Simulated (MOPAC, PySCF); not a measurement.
C3H6O, SMILES `CCC=O` (C–C–C–O torsion 124°), neutral singlet in the gas phase. 

Cartesian coordinates (Å):
```xyz
10

C     -1.0471    -0.1298     0.4936
C      0.0343    -0.1752    -0.5911
C      1.3447     0.3639    -0.0858
O      1.9642     1.2645    -0.5888
H     -1.9690    -0.5890     0.1366
H     -1.2709     0.8990     0.7794
H     -0.7317    -0.6679     1.3901
H     -0.2571     0.3871    -1.4786
H      0.2057    -1.2167    -0.8883
H      1.7269    -0.1359     0.8330
```
Charge 0, multiplicity 1.

All levels are single points at this geometry (B3LYP-D3(BJ)/def2-TZVP); Pople sets use spherical d functions. Orbital energies aren't observables, and empty levels follow the basis.

| level | HOMO (eV) | LUMO (eV) | gap (eV) | dipole (D) | vertical IE, Delta-SCF (eV) |
|---|---|---|---|---|---|
| B3LYP-D3(BJ)/def2-TZVP in PySCF | -7.17 | -1.00 | 6.16 | 2.93 | – |
| B3LYP/6-31G* in PySCF | -6.81 | -0.53 | 6.28 | 2.71 | 9.71 |
| M06-2X/6-31G* in PySCF | -8.72 | 0.83 | 9.54 | 2.76 | – |
| PBE/6-31G* in PySCF | -5.39 | -1.47 | 3.92 | 2.58 | 9.45 |
| HF/3-21G in PySCF | -11.07 | 4.38 | 15.45 | 3.05 | – |
| HF/6-31G* in PySCF | -11.27 | 4.19 | 15.46 | 3.16 | 8.67 |
| AM1 in MOPAC | -10.54 | 1.00 | 11.54 | 2.55 | – |
| PM6 in MOPAC | -10.09 | 0.41 | 10.50 | 3.25 | – |
| PM7 in MOPAC | -10.17 | 0.67 | 10.84 | 3.11 | – |
